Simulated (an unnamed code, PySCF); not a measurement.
Molecule: CH7P2Si (charge 0, doublet). It need not be the lowest isomer of its formula. 
Geometry from a B3LYP-D3(BJ)/def2-TZVP (unnamed code) optimisation:
```xyz
11

C     -1.6053     1.3975    -0.2649
Si    -0.1617     0.2199    -0.5562
P     -0.5679    -1.9389     0.0290
P      1.6875     1.0522     0.4610
H     -1.3545     2.4083    -0.5915
H     -2.4917     1.0654    -0.8069
H     -1.8528     1.4322     0.8002
H     -1.1674    -1.6018     1.2759
H     -1.8152    -2.0040    -0.6482
H      2.4699    -0.1065     0.2257
H      1.3126     0.6439     1.7724
```
Charge 0, spin multiplicity 2.


Property: enthalpy of formation at 298 K (from the atomisation energy, B3LYP-D3(BJ)/def2-TZVP harmonic zero-point and thermal terms from PySCF, and the atoms' enthalpies of formation in the G2/97 table, which holds older values for B and Si; no spin-orbit terms, and no core term in the frozen-core levels), in eV. Correlated levels leave the core frozen unless marked. Open shells are spin-unrestricted. Spin-orbit coupling is left out. Non-relativistic. The coupled-cluster limit lacks core correlation, which all-electron functionals hold. Basis-set limits of correlation are two-point, X^-3; Hartree-Fock from the larger set.

```tsv
level	program	enthalpy of formation at 298 K (eV)
PBE-D4/def2-TZVPD	unnamed code + dftd4	0.72
revPBE-D3(BJ)/def2-TZVPD	unnamed code + dftd3	1.34
B3LYP-D3(BJ)/def2-TZVPD	unnamed code + dftd3	0.83
PBE0/def2-TZVP	unnamed code	1.37
PBE0/def2-QZVPP	unnamed code	1.32
BHLYP-D4/def2-TZVPD	unnamed code + dftd4	1.63
r2SCAN0/def2-TZVPD	unnamed code	1.43
```

Question: Predict the CCSD(T)/CBS(cc-pV(T+d)Z,cc-pV(Q+d)Z) result (unnamed code).

Answer: 1.20 eV
